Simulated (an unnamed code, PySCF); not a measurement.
System: spiropentane, C5H8 (charge 0, singlet). 
Coordinates optimised at B3LYP-D3(BJ)/def2-TZVP (unnamed code):
```xyz
13

C      0.0000     0.0000     0.0000
C     -0.0042     0.7545     1.2698
C     -0.0040    -0.7717     1.2594
C      0.7672     0.0086    -1.2621
C     -0.7590     0.0085    -1.2671
H     -0.9167     1.2536     1.5717
H      0.9063     1.2537     1.5777
H     -0.9164    -1.2750     1.5546
H      0.9065    -1.2748     1.5605
H      1.2695    -0.9007    -1.5682
H      1.2693     0.9221    -1.5558
H     -1.2591    -0.9009    -1.5764
H     -1.2593     0.9220    -1.5641
```

Total electronic energies in hartree. Correlated levels leave the core frozen unless marked. No spin-orbit coupling. No relativistic terms. CBS(X,Y): correlation extrapolated as X^-3; Hartree-Fock from the larger set. [CCSD(T)-MP2]/basis is that difference in the basis named.

```csv
level,program,energy (Eh)
HF/STO-3G,unnamed code,-191.60422
BLYP/def2-TZVPD,unnamed code,-195.22979
B3LYP-D3(BJ)/def2-TZVPD,unnamed code + dftd3,___
TPSSh-D3(BJ)/def2-TZVPD,PySCF + dftd3,-195.37578
TPSSh-D4/def2-TZVPD,PySCF + dftd4,-195.37619
LC-wPBE/def2-TZVPD,unnamed code,___
PBE-QIDH/def2-TZVPD,unnamed code,-195.06730
RI-MP2/cc-pVTZ,unnamed code,-194.82194
"RI-MP2/CBS(cc-pVTZ,cc-pVQZ)+[CCSD(T)-MP2]/cc-pVTZ",unnamed code,-194.9998
```

Q: Some entries are withheld; supply them.

A: 
- B3LYP-D3(BJ)/def2-TZVPD, energy (Eh): -195.36223
- LC-wPBE/def2-TZVPD, energy (Eh): -195.22255
